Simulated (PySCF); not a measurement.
Constitutional and geometric isomers with formula C5H8. Gas-phase values, no solvent. One relaxed conformer stands for each flexible species; it need not be the lowest. Strings in code marks are SMILES.

Level of theory: PBE-D3(BJ)/def2-TZVP // B3LYP-D3(BJ)/def2-TZVP (PySCF). 

```
species                                                 HOMO (eV)  LUMO (eV)
------------------------------------------------------  ---------  ---------
`CC1(C)C=C1`                                                  [?]      -0.92
`C#CC(C)C`                                                  -6.44          –
`C=C1C[C@@H]1C`                                               [?]        [?]
`C=C/C=C/C` (C–C–C–C torsion 180°)                          -5.50      -1.55
`C=C/C=C\C` (C–C–C–C torsion 180°)                          -5.52      -1.61
`C(C1C=C1)C` (C–C–C–C torsion 147°)                         -6.03      -0.97
`C[C@]12C[C@H]1C2`                                          -5.56          –
`C#CCCC`                                                    -6.43          –
`CC1=C[C@@H]1C`                                             -5.70      -0.53
`C=CCC=C` (C–C–C–C torsion 117°, C–C–C–C torsion 117°)      -6.27        [?]
`C=C=C(C)C`                                                 -5.75      -0.46
```

Problem. Fill in the missing entries.

Solution. 
- `CC1(C)C=C1`, HOMO (eV): -6.07
- `C=C1C[C@@H]1C`, HOMO (eV): -6.25
- `C=C1C[C@@H]1C`, LUMO (eV): -0.84
- `C=CCC=C` (C–C–C–C torsion 117°, C–C–C–C torsion 117°), LUMO (eV): -1.17
